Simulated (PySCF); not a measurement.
Structure from NMR data

The spectra below were simulated for a compound C₅H₇N.

¹H NMR (400 MHz, computed): δ 6.84 (m, 2H), 6.41 (m, 2H), 3.50 (s, 3H).

¹³C{¹H} NMR (computed): δ 131.4 (CH, 2C), 116.7 (CH, 2C), 35.1 (CH3).

Gas phase, non-relativistic Hamiltonian, equivalent nuclei averaged, one conformer. J: B3LYP/pcJ-1 (spin–dipole term only in couplings to heteroatoms); coordinates at the PBE0-D3(BJ)/def2-SVP level; GIAO HF/pcSseg-2 shieldings; PySCF 2.14.0 with density-fitted response routines.

Shifts are taken against calculated references (same method and geometry level): TMS for ¹H (σ = 31.68 ppm) and ¹³C (σ = 191.47 ppm).

Q: What is the structure?

A: 
1. Rings plus π bonds: 3 (1 ring in the answer).
2. 3 carbon signals for 5 carbons: some carbons are equivalent by symmetry or fast rotation.
3. Carbon types of the structure: 4 × CH, 1 × CH3, which accounts for all hydrogens.
4. δC 131.4: aromatic CH next to a ring nitrogen.
5. δC 116.7: aromatic CH.
6. δC 35.1: methyl carbon bonded to N; the inductive effect lowers its shielding.
7. δH 6.84: hydrogen on an aromatic CH next to a ring nitrogen; ring-current deshielding.
8. δH 6.41: hydrogen on an aromatic CH; ring-current deshielding.
9. δH 3.50: hydrogen on a methyl carbon bonded to N; its carbon carries N, hence the downfield position.

These data were computed for `Cn1cccc1`.

This is the structure that produced the data.

Multiplet labels drop couplings under 1 Hz and merge nearly equal ones. Couplings among chemically equivalent protons are left out too, so labels in AA′BB′ or AA′XX′ sets are apparent multiplicities. Unscaled 3J(H,H) at this level run about 10 % above measured values. Shifts are as computed, not scaled to solution data. Of 1211 compounds with measured shifts, 218 miss one by over three times the rms of a fit or turn the order of signals round; such compounds aren't used in these exercises.

Wall times with 13 atoms in the input: HF/pcSseg-2 NMR shielding, 20 s; B3LYP/pcJ-1 indirect spin-spin coupling, 22 s. They ran on one thread of AMD EPYC 7B13. The times give a sense of scale, and aren't a controlled comparison. The hosts were shared with other jobs, which can slow a run.
